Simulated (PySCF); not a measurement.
Gas-phase reaction: 2 HCOOH + C₂H₄ = 2 CH₃COOH

Computed with PySCF and rigid-rotor harmonic-oscillator thermochemistry at 1 bar. 'Table' is the NASA 1993 thermochemical table (part measured, part estimated). † marks an energy on the PBE0/def2-TZVP geometry and frequencies; other levels use their own. 6-31G* has spherical d functions here. All species are closed-shell singlets. The harmonic model lacks anharmonicity and excited electronic states, which grow with temperature; levels with a mode under 35 cm⁻¹ are left out. Internal rotation in HCOOH, CH₃COOH is treated as a harmonic vibration of one conformer, which makes the entropy rough.

log10 K (1 bar standard state):

```tsv
T (K)	table	HF/6-31G*	HF/def2-TZVP†	M06-2X/def2-TZVP†	PBE/def2-SVP
500	8.8	9.3	7.6	10.0	10.8
600	6.0	6.5	5.2	7.2	7.8
1400	-1.9	-1.2	-1.5	-0.7	-0.4
1600	-2.6	-1.9	-2.1	-1.4	-1.1
2500	-4.4	-3.5	-3.5	-3.0	-2.8
```
Ten kJ in ΔG° is worth 1.04 decades in K at 500 K and 0.21 at 2500 K.
